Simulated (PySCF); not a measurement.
fluorochloroethylene, C₂H₂ClF, SMILES C=C(F)Cl, point group Cs.

Level: B3LYP/pcSseg-1 in PySCF (density fitting, grid level 2); geometry and Hessian at that level, cubic constants and property derivatives from steps of ±0.6 along each species' dimensionless normal coordinates, second-order vibrational perturbation theory. The parent has the commonest isotopes.

Equilibrium geometry (Å):

```json
{"atom": "C1", "x": "-0.7360", "y": "-0.2118", "z": "0.0397"}
{"atom": "C2", "x": "0.5049", "y": "0.2250", "z": "-0.0771"}
{"atom": "F3", "x": "0.8037", "y": "1.4628", "z": "-0.4786"}
{"atom": "Cl4", "x": "1.9379", "y": "-0.7006", "z": "0.2596"}
{"atom": "H5", "x": "-1.5579", "y": "0.4554", "z": "-0.1984"}
{"atom": "H6", "x": "-0.9402", "y": "-1.2228", "z": "0.3685"}
```

Species: ¹³C at 1, ²H at 6. Output of the displacement run:

```
mode    cm-1    km/mol   phi_rrr   E(+)/cm-1  E(-)/cm-1
  1    347.26     0.15     -20.1      61.86      63.85
  2    423.36     1.03      25.3      77.26      75.24
  3    530.57     0.63       0.0      95.71      95.71
  4    564.82     3.48      -1.9     104.21     104.25
  5    675.61    45.50     128.7     126.36     117.35
  6    811.53    55.21      -0.4     150.38     150.40
  7    823.91    22.42      68.3     151.10     146.00
  8   1167.19   222.69     212.8     218.03     202.77
  9   1262.91    10.65      14.0     228.80     227.58
 10   1667.90   164.50     379.4     314.38     287.08
 11   2371.47     7.71    1172.6     471.67     387.51
 12   3200.80     2.91   -1935.5     512.01     651.00
```

For the shielding of F3 (σe = 224.92 ppm):

```csv
mode,ω (cm⁻¹),Σr φrrs (cm⁻¹),∂σ/∂q,∂²σ/∂q²
1,347,-35,-7.211,-0.682
2,423,66,-2.916,-2.198
3,531,0,0.018,-2.939
4,565,-3,0.000,-4.162
5,676,353,9.726,-2.334
6,812,-3,-0.006,-4.979
7,824,278,5.602,-3.088
8,1167,275,17.518,-6.049
9,1263,22,2.341,-0.786
10,1668,163,-3.190,-3.350
11,2371,81,-2.399,0.291
12,3201,-133,0.649,-0.343
```

Work out the zero-point average of this shielding.

With ⟨qs⟩ = −Σr φrrs/(4ωs) and ⟨qs²⟩ = 1/2: the mean displacements are 0.025, -0.039, 0.000, 0.001, -0.131, 0.001, -0.084, -0.059, -0.004, -0.024, -0.009, 0.010. The anharmonic term Σ (∂σ/∂q)⟨q⟩ is -2.76 ppm, the harmonic term ¼ Σ ∂²σ/∂q² is -7.66 ppm, so ⟨σ⟩ = 214.51 ppm.

Of two timed runs behind this (inputs of 6 atoms), the shorter took 95 s of wall time and the longer 13 min, on one thread of Arm Neoverse V1. The hosts were shared with other jobs, which can slow a run.
